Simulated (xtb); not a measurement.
xtb input (GFN2-xTB):

```bash
xtb mol.xyz --gfn 2 --ohess tight --chrg 0 --uhf 2
```
mol.xyz:
```
2

Li    -0.39047704    -0.35439148    -0.51798174
F      0.38899605     0.35360898     0.55428033
```

End of the output:

```
   ------------------------------------------------------------------------
       1     91.02    -1.08470 ( 91.65%)    -0.87693 (  8.35%)    -1.06735
   ------------------------------------------------------------------------

   temp. (K)  partition function   enthalpy   heat capacity  entropy
                                   cal/mol     cal/K/mol   cal/K/mol   J/K/mol
 298.15  VIB   2.81                  471.877      1.875      3.580
         ROT   465.                  592.502      1.987     14.192
         INT  0.131E+04             1064.379      3.863     17.772
         TR   0.128E+27             1481.254      4.968     35.679
         TOT                        2545.6329     8.8307    53.4514   223.6405

       T/K    H(0)-H(T)+PV         H(T)/Eh          T*S/Eh         G(T)/Eh
   ------------------------------------------------------------------------
    298.15    0.405672E-02    0.426408E-02    0.253965E-01   -0.211324E-01
   ------------------------------------------------------------------------

         :::::::::::::::::::::::::::::::::::::::::::::::::::::
         ::                  THERMODYNAMIC                  ::
         :::::::::::::::::::::::::::::::::::::::::::::::::::::
         :: total free energy          -4.822935564796 Eh   ::
         ::.................................................::
         :: total energy               -4.801803174451 Eh   ::
         :: zero point energy           0.000207351405 Eh   ::
         :: G(RRHO) w/o ZPVE           -0.021339741750 Eh   ::
         :: G(RRHO) contrib.           -0.021132390345 Eh   ::
         :::::::::::::::::::::::::::::::::::::::::::::::::::::

optimized geometry written to: xtbopt.xyz

           -------------------------------------------------
          | TOTAL ENERGY               -4.801803174451 Eh   |
          | TOTAL ENTHALPY             -4.797539098768 Eh   |
          | TOTAL FREE ENERGY          -4.822935564796 Eh   |
          | GRADIENT NORM               0.000033712950 Eh/α |
          | HOMO-LUMO GAP               2.772686313730 eV   |
           -------------------------------------------------

------------------------------------------------------------------------
------------------------------------------------------------------------
 total:
Note: The following floating-point exceptions are signalling: IEEE_UNDERFLOW_FLAG IEEE_DENORMAL
normal termination of xtb
 SCF:
 ANC optimizer:
 analytical hessian:
```
